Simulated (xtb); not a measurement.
# C5H12 (isopentane): GFN2-xTB, part 2 of 2

xtb 6.7.1. The steps go on from the part before.

## 3. The triplet, same level

Contents of coord:

```
$coord
     -0.154711877823      2.785531896743     -2.764839395679  c
      1.297126909204      0.785653636313     -1.284862586656  c
     -0.406593472974     -1.020130853857      0.206962805169  c
      1.167680669668     -3.180295684178      1.298487512014  c
     -1.806540380620      0.339281428415      2.331884243266  c
     -1.142263853291      4.072227517740     -1.505223550048  h
      1.137482846196      3.891531905703     -3.919613235915  h
     -1.535289092691      1.901725885517     -4.006540637648  h
      2.604363853175      1.710769060624      0.018613802328  h
      2.424632001462     -0.326091140065     -2.610921202828  h
     -1.804593962711     -1.820977888212     -1.095757693364  h
     -0.027419926068     -4.503198457722      2.321604133148  h
      2.582594208220     -2.447592173877      2.598430113144  h
      2.134067712540     -4.206511456156     -0.197892119771  h
     -3.069576630536      1.777249625688      1.587653403604  h
     -0.468633181646      1.239376878836      3.608280856883  h
     -2.932325822104     -0.998550181514      3.413714655091  h
$end
```

Command:

```
xtb --grad --gfn 2 -u 2 -P 1 -- coord > xtb.out
```

Output:

```text
* xtb version 6.7.1
   ID    Z sym.   atoms
    1    6 c      1-5
    2    1 h      6-17

           -------------------------------------------------
          |                Calculation Setup                |
           -------------------------------------------------

          program call               : xtb --grad --gfn 2 -u 2 -P 1 -- coord
          coordinate file            : coord
          omp threads                :                     1

           -------------------------------------------------
          |                 G F N 2 - x T B                 |
           -------------------------------------------------

      * Hamiltonian:
        H0-scaling (s, p, d)           1.850000    2.230000    2.230000
        zeta-weighting                 0.500000
      * Dispersion:
        s8                             2.700000
        a1                             0.520000
        a2                             5.000000
        s9                             5.000000
      * Repulsion:
        kExp                           1.500000    1.000000
        rExp                           1.000000
      * Coulomb:
        alpha                          2.000000
        third order                    shell-resolved
        anisotropic                    true
        a3                             3.000000
        a5                             4.000000
        cn-shift                       1.200000
        cn-exp                         4.000000
        max-rad                        5.000000

          ...................................................
          :                      SETUP                      :
          :.................................................:
          :  # basis functions                  32          :
          :  # atomic orbitals                  32          :
          :  # shells                           22          :
          :  # electrons                        32          :
          :  max. iterations                   250          :
          :  Hamiltonian                  GFN2-xTB          :
          :  restarted?                      false          :
          :  GBSA solvation                  false          :
          :  PC potential                    false          :
          :  electronic temp.          300.0000000     K    :
          :  accuracy                    1.0000000          :
          :  -> integral cutoff          0.2500000E+02      :
          :  -> integral neglect         0.1000000E-07      :
          :  -> SCF convergence          0.1000000E-05 Eh   :
          :  -> wf. convergence          0.1000000E-03 e    :
          :  Broyden damping             0.4000000          :
          :  net charge                          0          :
          :  unpaired electrons                  2          :
          ...................................................

 iter      E             dE          RMSdq      gap      omega  full diag
   1    -16.5392562 -0.165393E+02  0.313E+00    0.54       0.0  T
   2    -16.5837804 -0.445242E-01  0.156E+00    0.49       1.0  T
   3    -16.5846242 -0.843802E-03  0.882E-01    0.43       1.0  T
   4    -16.5850569 -0.432712E-03  0.463E-01    0.45       1.0  T
   5    -16.5879554 -0.289852E-02  0.146E-01    0.44       1.0  T
   6    -16.5878573  0.981790E-04  0.137E-01    0.42       1.0  T
   7    -16.5882061 -0.348832E-03  0.625E-02    0.43       1.0  T
   8    -16.5882461 -0.399719E-04  0.247E-02    0.43       1.0  T
   9    -16.5882532 -0.714927E-05  0.640E-03    0.43       3.8  T
  10    -16.5882536 -0.345431E-06  0.169E-03    0.43      14.3  T
  11    -16.5882536 -0.249547E-08  0.794E-04    0.43      30.5  T
  12    -16.5882536 -0.519945E-08  0.260E-04    0.43      93.3  T

   *** convergence criteria satisfied after 12 iterations ***

         #    Occupation            Energy/Eh            Energy/eV
      -------------------------------------------------------------
         1        2.0000           -0.6197636             -16.8646
       ...           ...                  ...                  ...
        11        2.0000           -0.4559813             -12.4079
        12        2.0000           -0.4428107             -12.0495
        13        2.0000           -0.4326804             -11.7738
        14        1.9822           -0.4189302             -11.3997
        15        1.7695           -0.4162644             -11.3271
        16        1.2483           -0.4140664             -11.2673
        17        0.9998            0.0885978               2.4109 (HOMO)
        18        0.0002            0.1043621               2.8398 (LUMO)
        19                          0.1159691               3.1557
        20                          0.1419237               3.8619
        21                          0.1515596               4.1241
        22                          0.1559625               4.2440
       ...                                ...                  ...
        32                          0.3098965               8.4327
      -------------------------------------------------------------
                  HL-Gap            0.0157642 Eh            0.4290 eV
             Fermi-level           -0.1593195 Eh           -4.3353 eV

 transition dipole moment (au) for excitation:          16          17
     X       Y       Z
  -0.0270   0.4661  -0.7943  total (au/Debye):    0.921   2.342
 dE (eV)             :   13.678
 oscillator strength :  0.40227E+00

 SCC (total)                   0 d,  0 h,  0 min,  0.008 sec
 SCC setup                      ...        0 min,  0.000 sec (  1.126%)
 Dispersion                     ...        0 min,  0.000 sec (  0.936%)
 classical contributions        ...        0 min,  0.000 sec (  0.302%)
 integral evaluation            ...        0 min,  0.001 sec ( 11.070%)
 iterations                     ...        0 min,  0.004 sec ( 46.073%)
 molecular gradient             ...        0 min,  0.002 sec ( 29.425%)
 printout                       ...        0 min,  0.001 sec ( 10.784%)

         :::::::::::::::::::::::::::::::::::::::::::::::::::::
         ::                     SUMMARY                     ::
         :::::::::::::::::::::::::::::::::::::::::::::::::::::
         :: total energy             -16.329867845930 Eh    ::
         :: gradient norm              0.254073639859 Eh/a0 ::
         :: HOMO-LUMO gap              0.428966777736 eV    ::
         ::.................................................::
         :: SCC energy               -16.588231397849 Eh    ::
         :: -> isotropic ES            0.005917751989 Eh    ::
         :: -> anisotropic ES          0.005157378463 Eh    ::
         :: -> anisotropic XC          0.011178513448 Eh    ::
         :: -> dispersion             -0.008788613699 Eh    ::
         :: repulsion energy           0.258363551918 Eh    ::
         :: add. restraining           0.000000000000 Eh    ::
         :: total charge               0.000000000029 e     ::
         :::::::::::::::::::::::::::::::::::::::::::::::::::::

           -------------------------------------------------
          |                Property Printout                |
           -------------------------------------------------

    * Orbital Energies and Occupations

         #    Occupation            Energy/Eh            Energy/eV
      -------------------------------------------------------------
         1        2.0000           -0.6197636             -16.8646
       ...           ...                  ...                  ...
         5        2.0000           -0.5417626             -14.7421
         6        2.0000           -0.5067852             -13.7903
         7        2.0000           -0.4952374             -13.4761
         8        2.0000           -0.4857414             -13.2177
         9        2.0000           -0.4724851             -12.8570
        10        2.0000           -0.4582554             -12.4698
        11        2.0000           -0.4559813             -12.4079
        12        2.0000           -0.4428107             -12.0495
        13        2.0000           -0.4326804             -11.7738
        14        1.9822           -0.4189302             -11.3997
        15        1.7695           -0.4162644             -11.3271
        16        1.2483           -0.4140664             -11.2673
        17        0.9998            0.0885978               2.4109 (HOMO)
        18        0.0002            0.1043621               2.8398 (LUMO)
        19                          0.1159691               3.1557
        20                          0.1419237               3.8619
        21                          0.1515596               4.1241
        22                          0.1559625               4.2440
        23                          0.1955680               5.3217
        24                          0.2030902               5.5264
        25                          0.2080039               5.6601
        26                          0.2314235               6.2974
        27                          0.2409422               6.5564
        28                          0.2501729               6.8076
       ...                                ...                  ...
        32                          0.3098965               8.4327
      -------------------------------------------------------------
                  HL-Gap            0.0157642 Eh            0.4290 eV
             Fermi-level           -0.1593195 Eh           -4.3353 eV

     #   Z          covCN         q      C6AA      α(0)
     1   6 c        3.751    -0.129    23.047     6.846
     2   6 c        3.804    -0.093    22.278     6.720
     3   6 c        3.849    -0.043    21.299     6.564
     4   6 c        3.757    -0.133    23.110     6.854
     5   6 c        3.756    -0.099    22.450     6.756
     6   1 h        0.925     0.041     2.438     2.442
     7   1 h        0.925     0.028     2.610     2.527
     8   1 h        0.925     0.039     2.457     2.451
     9   1 h        0.924     0.065     2.141     2.288
    10   1 h        0.924     0.054     2.275     2.359
    11   1 h        0.924     0.064     2.158     2.298
    12   1 h        0.925     0.024     2.674     2.557
    13   1 h        0.925     0.042     2.423     2.434
    14   1 h        0.925     0.024     2.666     2.554
    15   1 h        0.925     0.033     2.545     2.495
    16   1 h        0.925     0.041     2.438     2.442
    17   1 h        0.925     0.043     2.414     2.430

 Mol. C6AA /au·bohr⁶  :       1792.289061
 Mol. C8AA /au·bohr⁸  :      36929.318341
 Mol. α(0) /au        :         63.015402

Wiberg/Mayer (AO) data.
largest (>0.10) Wiberg bond orders for each atom

 ---------------------------------------------------------------------------
     #   Z sym  total        # sym  WBO       # sym  WBO       # sym  WBO
 ---------------------------------------------------------------------------
     1   6 c    3.895 --     6 h    0.954     8 h    0.945     2 c    0.925
                             7 h    0.879
     2   6 c    3.659 --     1 c    0.925    10 h    0.919     9 h    0.881
                             3 c    0.688
     3   6 c    3.662 --     5 c    1.003     4 c    0.927    11 h    0.824
                             2 c    0.688
     4   6 c    3.906 --    14 h    0.974    13 h    0.938     3 c    0.927
                            12 h    0.865
     5   6 c    3.922 --     3 c    1.003    15 h    0.967    16 h    0.933
                            17 h    0.926
     6   1 h    0.968 --     1 c    0.954
     7   1 h    0.959 --     1 c    0.879
     8   1 h    0.981 --     1 c    0.945
     9   1 h    0.946 --     2 c    0.881
    10   1 h    0.938 --     2 c    0.919
    11   1 h    0.930 --     3 c    0.824
    12   1 h    0.961 --     4 c    0.865
    13   1 h    0.980 --     4 c    0.938
    14   1 h    0.988 --     4 c    0.974
    15   1 h    0.993 --     5 c    0.967
    16   1 h    0.985 --     5 c    0.933
    17   1 h    0.980 --     5 c    0.926
 ---------------------------------------------------------------------------

Topologies differ in total number of bonds
Writing topology from bond orders to xtbtopo.mol

molecular dipole:
                 x           y           z       tot (Debye)
 q only:       -0.035       0.081       0.031
   full:       -0.023       0.066       0.026       0.190
molecular quadrupole (traceless):
                xx          xy          yy          xz          yz          zz
 q only:        0.656       0.321      -0.811      -0.136       0.593       0.156
  q+dip:        2.107       0.711      -1.870       0.487       2.031      -0.238
   full:        1.274       0.654      -1.122       0.076       1.093      -0.152

           -------------------------------------------------
          | TOTAL ENERGY              -16.329867845930 Eh   |
          | GRADIENT NORM               0.254073639859 Eh/α |
          | HOMO-LUMO GAP               0.428966777736 eV   |
           -------------------------------------------------

------------------------------------------------------------------------
------------------------------------------------------------------------
 total:
 * wall-time:     0 d,  0 h,  0 min,  0.017 sec
 *  cpu-time:     0 d,  0 h,  0 min,  0.017 sec
 * ratio c/w:     0.999 speedup
 SCF:
 * wall-time:     0 d,  0 h,  0 min,  0.008 sec
 *  cpu-time:     0 d,  0 h,  0 min,  0.008 sec
 * ratio c/w:     0.999 speedup
```

Standard error:

```text
normal termination of xtb
```

Wall time 0.043 s (1 thread of Intel Xeon Platinum 8375C at 2.90GHz (Ice Lake), shared host).

## 4. Outcome

This closing draws on all 2 parts.

Level: GFN2-xTB.

```
                                        quantity          value
                           singlet: total energy   -16.83066 Eh
                          singlet: dipole moment         0.03 D
                            singlet: HOMO energy      -11.37 eV
                            singlet: LUMO energy        2.22 eV
                          singlet: HOMO–LUMO gap       13.59 eV
                      singlet: dispersion energy  -23.50 kJ/mol
               singlet: largest force on an atom     0.010 eV/Å
         singlet: mean polarisability (D4 model)     63.4 bohr³
                           triplet: total energy   -16.32987 Eh
                          triplet: dipole moment         0.19 D
                      triplet: dispersion energy  -23.07 kJ/mol
               triplet: largest force on an atom     7.930 eV/Å
         triplet: mean polarisability (D4 model)     63.0 bohr³
vertical energy of the triplet above the singlet      13.627 eV
```

What this shows: The method runs without spin polarisation, so open shells lack the exchange term that lowers high spin: such gaps come out too high and can have the wrong sign. At this shape the triplet lies 13.63 eV (1315 kJ/mol) above the singlet. Mulliken charges (singlet) run from -0.11 on C4 to +0.03 on H15. Mulliken charges (triplet) run from -0.13 on C4 to +0.07 on H9.
